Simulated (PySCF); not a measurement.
Species: 2,2-dimethylthiirane, C₄H₈S.
SMILES with atom numbers: `[CH3:1][C:2]1([CH3:3])[CH2:4][S:5]1` (hydrogens: H6, H7, H8 on C1; H9, H10, H11 on C3; H12, H13 on C4)

Structure used (PBE0-D3(BJ)/def2-TZVP), in Å, numbered top down from 1:
```
atom  x, y, z in Å
C1     1.474    0.012   -0.115
C2    -0.030    0.042   -0.176
C3    -0.660    1.336    0.266
C4    -0.759   -1.214    0.103
S5    -0.780   -0.746   -1.640
H6     1.810    0.202    0.910
H7     1.862   -0.954   -0.438
H8     1.904    0.784   -0.757
H9    -1.747    1.284    0.207
H10   -0.322    2.165   -0.359
H11   -0.373    1.557    1.300
H12   -0.179   -2.100    0.339
H13   -1.715   -1.146    0.613
```

Method used: PBE0-D3(BJ)/def2-TZVP geometry optimisation, gas phase (PySCF).

Masses are those of the commonest isotopes; rigid-rotor values at the optimised geometry. 

(1) What are A, B and C (GHz)?

(2) What kind of rotor is it?

(3) Is it planar, by Δ = Ic − Ia − Ib?

(4) List the rotational levels J(Ka,Kc) to J = 2 (K).

(5) Which types of transition are allowed, and where do some lines up to J = 3 fall?

Answers

(1) Ia = 90.43, Ib = 143.69, Ic = 166.50 u·Å²; 505379 MHz·u·Å²/I gives 5589, 3517 and 3035 MHz, that is A = 5.5889, B = 3.5172, C = 3.0354 GHz.

(2) An asymmetric top. Ray's parameter κ = (2B − A − C)/(A − C) = -0.623; −1 is the prolate and +1 the oblate limit.

(3) Not planar: Δ = Ic − Ia − Ib = -67.62 u·Å². For a rigid frame Δ = −2 Σ m c², so Σ m c² = 33.81 u·Å² lies off the ab plane: 9.92 from hydrogen and 23.89 from heavier atoms. The atom farthest from that plane is 1.79 Å away.

(4) Above 0(0,0), as E/k:
J = 1: 1(0,1) 0.314, 1(1,1) 0.414, 1(1,0) 0.437
J = 2: 2(0,2) 0.940, 2(1,2) 1.020, 2(1,1) 1.089, 2(2,1) 1.387, 2(2,0) 1.391
Those of J = 1 are B + C, A + C and A + B.

(5) The dipole components are |μa| = 1.80 D, |μb| = 0.00 D, |μc| = 1.08 D; the mirror of this Cs structure is the ac plane, so μb vanishes by symmetry and there are no b-type lines. Intensities carry the squares of the components, which stand as 1.00 : 0.36 (a : c). Some lines, for components of 0.1 D or more:

| type | branch | J(Ka,Kc) | MHz | lower level (cm⁻¹) |
| --- | --- | --- | --- | --- |
| a | Q | 3(2,1) ← 3(2,2) | 362 | 1.620 |
| c | Q | 3(1,3) ← 3(0,3) | 1186 | 1.299 |
| a | Q | 2(1,1) ← 2(1,2) | 1446 | 0.709 |
| c | Q | 1(1,1) ← 1(0,1) | 2072 | 0.219 |
| a | Q | 3(1,2) ← 3(1,3) | 2884 | 1.339 |
| c | Q | 2(2,1) ← 2(1,1) | 6215 | 0.757 |
| a | R | 1(0,1) ← 0(0,0) | 6553 | 0.000 |
| c | R | 1(1,0) ← 0(0,0) | 9106 | 0.000 |
| c | Q | 3(3,1) ← 3(2,1) | 11244 | 1.632 |
| a | R | 2(0,2) ← 1(0,1) | 13031 | 0.219 |
| a | R | 2(1,1) ← 1(1,0) | 13587 | 0.304 |
| a | R | 3(1,3) ← 2(1,2) | 18892 | 0.709 |
| a | R | 3(2,2) ← 2(2,1) | 19658 | 0.964 |
| c | R | 2(2,0) ← 1(1,0) | 19877 | 0.304 |
| a | R | 3(2,1) ← 2(2,0) | 19946 | 0.967 |
| c | R | 2(2,1) ← 1(1,1) | 20284 | 0.288 |
| a | R | 3(1,2) ← 2(1,1) | 20330 | 0.757 |
| c | R | 3(2,1) ← 2(1,1) | 26235 | 0.757 |
| c | R | 3(2,2) ← 2(1,2) | 27318 | 0.709 |
| c | R | 3(3,0) ← 2(2,0) | 31197 | 0.967 |
| c | R | 3(3,1) ← 2(2,1) | 31264 | 0.964 |

Not checked by PBE0-D3(BJ)/def2-TZVP frequencies. Zero-point vibration and centrifugal distortion are left out. A rigid rotor knows nothing of internal rotation, which can split or shift real lines.

Time: 44 s of wall time; peak memory 0.86 GiB. Hardware: Arm Neoverse V1, one thread, no GPU, shared host with 32 logical CPUs at a one-minute load of 26. That covers the optimisation of the geometry.
